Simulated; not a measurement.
Ideal-gas functions of CH$_{3}$NOS, SMILES `NC(=O)S` at 600 K and 1 bar, from a frequency run at PBE0-D4/def2-TZVP.

Molar mass 77.11 g/mol, point group C1 (symmetry number 1), electronic degeneracy 1, moments of inertia 45.407, 99.914, 145.155 u Å². Harmonic wavenumbers (cm⁻¹, unscaled): 193, 321, 371, 453, 489, 674, 699, 898, 1114, 1307, 1619, 1815, 2707, 3611, 3749.

Use S(trans) = R[1.5 ln M + 2.5 ln T − 1.1517]; rotational temperatures θ = 24.2544 K / I; S(rot) = R[ln(√π/σ · √(T³/θAθBθC)) + 1.5]; for each mode x = 1.438777 ν̃/T, S = R[x/(eˣ − 1) − ln(1 − e⁻ˣ)] and H = RT x/(eˣ − 1); 1 cm⁻¹ = 0.0119627 kJ/mol; R = 8.31446 J/(mol·K).

**Question.** By hand: the entropy, in J/(mol·K).

**Answer.** Translation 177.6. Rotation: θ = 0.5342, 0.2428, 0.1671 K, giving 112.9. Vibration, mode by mode: 14.79, 10.69, 9.56, 8.02, 7.45, 5.17, 4.93, 3.38, 2.25, 1.56, 0.85, 0.58, 0.09, 0.01, 0.01, in all 69.3. Electronic 0.0. Sum 359.8 J/(mol·K).

**Question.** By hand: H − E and G − E in kJ/mol, counted from the electronic energy.

**Answer.** Zero-point energy ½ × 20020 × 0.0119627 = 119.7; thermal vibration 23.5; translation, rotation and pV give 4 RT = 20.0. H − E = 163.2 kJ/mol, and G − E = 163.2 − 600 × 359.8/1000 = -52.7 kJ/mol.

Vibration gives 19 % of the entropy. The sum counts one conformer and one mirror image; others add a mixing term.

Wall-clock times of runs on this molecule (7 atoms): PBE0-D4/def2-TZVP relaxation, 20 s; PBE0-D4/def2-TZVP vibrational analysis, 62 s. They ran on 2 threads of Arm Neoverse V2. The hosts were shared with other jobs. The program was a development build.
